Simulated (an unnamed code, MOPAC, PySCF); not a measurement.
Quantity: isomer energy relative to the lowest isomer of its set, in kcal/mol, for 12 gas-phase cases. Each level is set beside frozen-core CCSD(T)/cc-pVTZ (unnamed code) at the same geometry; that level has limits of its own, so these are differences and not errors against nature. The cases were drawn at random from main-group species without core potentials whose T1 diagnostic is under 0.02 (0.04 for open shells) and whose DFT solution showed no instability where it was tested. HF, MP2 and DFT values come from PySCF or the unnamed code, semi-empirical ones (differences of heats of formation) from MOPAC.

```tsv
case	reference level	PBE-D3(BJ)/def2-TZVP
`O=[si]1cc1` against `C#C[SiH]=O`	3.97	-1.03
`Bc1ccoc1` against `Bc1ccco1`	2.12	3.79
`BCC=C` against `B/C=C/C`	7.83	8.57
`C1COC1` against `CC(C)=O`	31.1	31.0
`[H]/B=C/OB` against `BCB=O`	71.0	69.4
`N#CC1=CC=C[SiH2]1` against `N#C[SiH]1C=CC=C1`	8.07	3.78
`[C]#CC` against `C#C[CH2]`	39.5	43.1
`Bc1ccoc1S` against `Bc1occc1S`	2.04	3.67
`C=CC[SiH3]` (C–C–C–Si torsion 106°) against `C/C=C/[SiH3]`	1.89	1.95
`BBC=O` against `BCB=O`	80.1	73.8
`C/C=C\O` (C–C–O–H torsion 0°) against `CC(C)=O`	15.6	15.6
`[SiH3]c1ccc[nH]1` against `[SiH3]c1cc[nH]c1`	0.54	0.11
```

```tsv
level	cases	mean signed difference	mean absolute difference	largest
B3LYP-D3(BJ)/def2-TZVP	7	-0.08	2.44	+4.53
PBE-D3(BJ)/def2-TZVP	12	-0.83	2.12	-6.32
frozen-core MP2/cc-pVTZ	12	+0.72	1.45	+5.73
B3LYP/3-21G	12	+2.61	3.35	+11.0
B3LYP/6-311+G**	12	+0.31	1.62	+4.52
B3LYP/6-31G*	12	+0.29	2.26	+5.11
B3LYP/LANL2DZ	5	+1.29	2.54	+6.87
BP86/6-31G*	12	-0.51	2.80	-6.84
M06-2X/6-31G*	12	-0.49	1.49	-4.18
PBE/6-31G*	12	-0.65	2.95	-6.75
SVWN5/6-31G*	12	-1.32	3.61	-9.79
frozen-core MP2/6-31G*	11	+2.15	2.36	+6.88
HF/3-21G	11	+2.75	3.01	+16.1
HF/6-31G*	11	+0.79	2.02	+7.95
HF/STO-3G	11	+0.95	6.89	-30.4
HF/cc-pVTZ	12	+0.64	2.17	+7.04
AM1	11	-0.30	6.36	+17.2
PM3	12	+1.75	6.38	+29.6
PM6	12	+0.26	4.05	+15.8
PM7	12	-1.87	6.43	-21.4
```

PBE-D3(BJ)/def2-TZVP lies farthest off for `BBC=O` against `BCB=O` (-6.32 kcal/mol); `O=[si]1cc1` against `C#C[SiH]=O` (-5.00 kcal/mol); `N#CC1=CC=C[SiH2]1` against `N#C[SiH]1C=CC=C1` (-4.29 kcal/mol). It lies closest for `C/C=C\O` (C–C–O–H torsion 0°) against `CC(C)=O` (-0.02 kcal/mol); `C=CC[SiH3]` (C–C–C–Si torsion 106°) against `C/C=C/[SiH3]` (+0.06 kcal/mol); `C1COC1` against `CC(C)=O` (-0.06 kcal/mol).
